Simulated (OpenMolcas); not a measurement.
# AlClF (SMILES [F][Al][Cl]): levels of theory compared

We compute a comparison of 3 runs (ROHF/STO-3G, UHF/STO-3G, ROMP2/STO-3G) of AlClF. 

Program for the calculation: OpenMolcas 26.06.

## (1) The system as given

The species is AlClF (3 atoms), meant as a doublet with charge 0. As SMILES, `[F][Al][Cl]`. The Al2–Cl3 distance was set to 3.077 Å, away from the relaxed value.

Bond lengths: F1–Al2 1.664 Å.

## (2) A single-point energy at ROHF/STO-3G (run 1)

File step1.inp:

```
* AlClF Hartree-Fock
>>> EXPORT MOLCAS_PRINT=2

&GATEWAY
  BasLib
  $CurrDir
  Coord
  3
  angstrom
  F       -1.988202       1.355233      -0.950646
  Al      -1.221042      -0.095837      -0.678156
  Cl       1.437120      -0.793970       0.706020
  Basis
  STO-3G
  Group
  NoSym

&SEWARD

&SCF
  UHF
  Spin
  2
  Scramble
  0.25
  PrOrbitals
  1 1

&RASSCF
  FileOrb
  $Project.UnaOrb
  Spin
  2
  Nactel
  1 0 0
  Inactive
  19
  Ras2
  1
  OutOrbitals
  Canonical
  OrbListing
  Nothing
```

The basis set STO-3G is read from a file made from the Basis Set Exchange's data (not shown).

Launch:

```
$ export MOLCAS_MEM=1860
$ pymolcas step1.inp > step1.log
```

Log:

```text
--- Start Module: gateway ---
[...]
--- Stop Module: gateway /rc=_RC_ALL_IS_WELL_ ---
[...]
      Basis functions           23
[...]
--- Start Module: scf ---
[...]
       Convergence after  18 Iterations
[...]
::    Total SCF energy                               -791.6083671294
[...]
      Total spin, S                                     0.5202769936
[...]
--- Stop Module: scf /rc=_RC_ALL_IS_WELL_ ---
--- Start Module: rasscf ---
[...]
      Number of active orbitals                  1
[...]
      Spin quantum number                      0.5
[...]
      Active orbitals                            1
[...]
      Number of CSFs                             1
[...]
      Number of root(s) required                 1
[...]
      Convergence after 19 iterations
[...]
      printout of CI-coefficients larger than  0.05 for root  1
      energy=    -791.604257
      conf/sym  1     Coeff  Weight
             1  u   1.00000 1.00000
      Natural orbitals and occupation numbers for root  1
      sym 1:   1.000000
      ************************************************************************************************************************
      *                                                    Final results                                                     *
[...]
::    RASSCF root number  1 Total energy:   -791.60425715
[...]
      Total electronic charge=   39.000000
      Total            charge=   -0.000000
[...]
      Dipole Moment (debye):
      Origin of the operator (angstrom)=   -0.2528   -0.0569   -0.1442
                   X= -3.6439E+00               Y= -2.3043E-01               Z= -2.0182E+00           Total=  4.1718E+00
      Quadrupole Moment (debye*angstrom):
[...]
--- Stop Module: rasscf /rc=_RC_ALL_IS_WELL_ ---
[...]
```

Run time: 2.8 s. Hardware: 1 thread of Arm Neoverse V1, shared host; peak memory 0.37 GiB.

## (3) The energy at UHF/STO-3G (run 2)

File test.inp:

```
>>> EXPORT MOLCAS_PRINT=2

&GATEWAY
  BasLib
  $CurrDir
  Coord
  3
  angstrom
  F       -1.988202       1.355233      -0.950646
  Al      -1.221042      -0.095837      -0.678156
  Cl       1.437120      -0.793970       0.706020
  Basis
  STO-3G
  Group
  NoSym

&SEWARD

&SCF
  UHF
  Spin
  2
  Thresholds
  1e-10 1e-07 1e-07 1e-05
  PrOrbitals
  1 1
```

The basis set STO-3G is read from a file made from the Basis Set Exchange's data (not shown).

Launch:

```
$ export MOLCAS_MEM=1860
$ pymolcas test.inp > test.log
```

Log:

```text
--- Start Module: gateway ---
[...]
--- Stop Module: gateway /rc=_RC_ALL_IS_WELL_ ---
--- Start Module: seward ---
[...]
      Basis functions           23
--- Stop Module: seward /rc=_RC_ALL_IS_WELL_ ---
--- Start Module: scf ---
[...]
       Convergence after  20 Iterations
[...]
::    Total SCF energy                               -791.6083671295
[...]
      Total spin, S                                     0.5202775793
[...]
      Total electronic charge=   39.000000
      Total            charge=   -0.000000
[...]
      Dipole Moment (debye):
      Origin of the operator (angstrom)=   -0.2528   -0.0569   -0.1442
                   X= -3.9726E+00               Y= -1.3288E-01               Z= -2.1882E+00           Total=  4.5373E+00
      Quadrupole Moment (debye*angstrom):
[...]
--- Stop Module: scf /rc=_RC_ALL_IS_WELL_ ---
[...]
```

Run time: 1.9 s. Hardware: 1 thread of Arm Neoverse V1, shared host; peak memory 0.37 GiB.

## (4) A single-point energy at ROMP2/STO-3G (run 3)

File test.inp:

```
&GATEWAY
BasLib=$CurrDir
Coord
3
angstrom
F       -1.988202       1.355233      -0.950646
Al      -1.221042      -0.095837      -0.678156
Cl       1.437120      -0.793970       0.706020
Basis=STO-3G
Group=NoSym
&SEWARD
&SCF
UHF
Spin=2
Thresholds=1e-10 1e-07 1e-07 1e-05
PrOrbitals=1 1
&RASSCF
FileOrb=$Project.UnaOrb
Spin=2
Nactel=1 0 0
Inactive=19
Ras2=1
OutOrbitals=Canonical
OrbListing=Nothing
&CASPT2
IPEA=0.0
Frozen=11
```

The basis set STO-3G is read from a file made from the Basis Set Exchange's data (not shown).

Launch:

```
$ export MOLCAS_MEM=1860
$ pymolcas test.inp > test.log
```

Log:

```text
--- Start Module: gateway ---
[...]
--- Stop Module: gateway /rc=_RC_ALL_IS_WELL_ ---
[...]
      Basis functions           23
[...]
       Convergence after  20 Iterations
[...]
::    Total SCF energy                               -791.6083671295
[...]
      Total spin, S                                     0.5202775793
[...]
--- Start Module: rasscf ---
[...]
      Number of active orbitals                  1
[...]
      Spin quantum number                      0.5
[...]
      Active orbitals                            1
[...]
      Number of CSFs                             1
[...]
      Number of root(s) required                 1
[...]
      Convergence after 19 iterations
[...]
      printout of CI-coefficients larger than  0.05 for root  1
      energy=    -791.604257
      conf/sym  1     Coeff  Weight
             1  u   1.00000 1.00000
      Natural orbitals and occupation numbers for root  1
      sym 1:   1.000000
      ************************************************************************************************************************
      *                                                    Final results                                                     *
[...]
::    RASSCF root number  1 Total energy:   -791.60425715
[...]
      Total electronic charge=   39.000000
      Total            charge=   -0.000000
[...]
      Dipole Moment (debye):
      Origin of the operator (angstrom)=   -0.2528   -0.0569   -0.1442
                   X= -3.6439E+00               Y= -2.3043E-01               Z= -2.0182E+00           Total=  4.1718E+00
      Quadrupole Moment (debye*angstrom):
[...]
--- Stop Module: rasscf /rc=_RC_ALL_IS_WELL_ ---
--- Start Module: caspt2 ---
[...]
      E2 (Variational):          -0.0466324180
      Total energy:            -791.6508895641
[...]
      Reference weight:           0.96718
[...]
::    CASPT2 Root  1     Total energy:   -791.65088956
[...]
```

Run time: 2.9 s. Hardware: 1 thread of Arm Neoverse V1, shared host; peak memory 0.37 GiB.

## (5) All runs side by side

| run | level | scramble | SCF convergence threshold | frozen core orbitals | energy (Eh) | dipole moment (D) | wall time |
| --- | --- | --- | --- | --- | --- | --- | --- |
| 1 | ROHF/STO-3G | 0.25 | – | – | -791.604257 | 4.17 | 2.8 s |
| 2 | UHF/STO-3G | – | 1e-10 | – | -791.608367 | 4.54 | 1.9 s |
| 3 | ROMP2/STO-3G | – | 1e-10 | 11 | -791.650890 | – | 2.9 s |

## (6) Summary of results

```
           quantity          value
run 3: total energy  -791.65089 Eh
```

In runs 1, 2, 3 the basis is minimal, so dipoles, gaps and forces are rough. All runs together took 7.6 s, the longest 2.9 s.
